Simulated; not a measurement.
in.yaml

```yaml
crystal:
  periodic: [false, false, false]
  atoms:
    - {symbol: Na, position_ang: [0.000000, 0.300000, -2.379291]}
    - {symbol: H, position_ang: [0.000000, 0.000000, -2.679291]}
    - {symbol: H, position_ang: [0.000000, 0.000000, 2.679291]}
basis:
  gaussian: {orbitals: x2c-TZVPPall}
total_charge: -1
magnetization: {spin_polarized: false}
correlation: {method: bccd_t, electrons: all}
accuracy: high
```

```sh
$ dft run in.yaml --threads 1 --pin off --events-out ev --progress --plain --max-ram 2393MiB
```

Problem. One thing in this input was set wrong on purpose, beside settings that are merely unusual. What is the gravest fault, and what does the program do?

Solution. Atoms on top of each other. How the run ends: converged.
```
783 factors; integrals over basis functions are off by at most 9.5e-8 eV
mean field evaluation 1: about -4382.6700 eV, gradient 2.5e1 eV
mean field evaluation 2: about -4382.6713 eV, gradient 2.5e1 eV
mean field evaluation 4: about -4384.6013 eV, gradient 1.2e0 eV
mean field evaluation 8: about -4384.6089 eV, gradient 1.2e-4 eV
mean field evaluation 16: about -4382.6700 eV, gradient 2.5e1 eV
mean field -4384.60886613 eV, -161.1314038355 hartree, gradient 3.8e-8 eV, S^2 0.000000; 0 other end points of the search recorded, 0 dependent functions left out; unrestricted orbitals would lower it
reference -4384.60886613 eV, -161.1314038355 hartree; 7, 7 occupied and 53, 53 virtual orbitals, 783 factors
second order -6.50007746 eV of doubles, -0.00000000 eV of singles
cycle   1  -6.88008322 eV  change   -3.8e-1 eV  update   7.9e-2
cycle   2  -7.08232753 eV  change   -2.0e-1 eV  update   3.7e-2
cycle   3  -7.11964355 eV  change   -3.7e-2 eV  update   2.6e-2
cycle   4  -7.11726761 eV  change    2.4e-3 eV  update   1.3e-2
cycle   5  -7.11848678 eV  change   -1.2e-3 eV  update   8.7e-3
...
cycle  26  -7.12018640 eV  change    2.1e-8 eV  update   4.3e-8
cycle  27  -7.12018638 eV  change    2.3e-8 eV  update   3.5e-8
cycle  28  -7.12018596 eV  change    4.2e-7 eV  update   1.7e-7
cycle  29  -7.12018590 eV  change    6.6e-8 eV  update   6.7e-8
cycle  30  -7.12018582 eV  change    7.6e-8 eV  update   4.7e-8
cycle  31  -7.12018580 eV  change    1.5e-8 eV  update   1.6e-8
cycle  32  -7.12018580 eV  change   8.0e-10 eV  update   8.4e-9
cycle  33  -7.12018580 eV  change  -9.1e-11 eV  update   4.3e-9
cycle  34  -7.12018580 eV  change  -6.0e-10 eV  update   2.1e-9
cycle  35  -7.12018580 eV  change  -3.3e-10 eV  update   1.4e-9
perturbative correction -0.10011615 eV, -0.0036792006 hartree
Total energy: -4391.82916808 eV, -161.3967450381 hartree
Relativity: scalar
```

Time and hardware: the BCCD(T)/x2c-TZVPPall run behind this (3 atoms in its input) took 3 s of wall time on one thread of AMD EPYC 7B13. The host was shared with other jobs. The program was a development build.
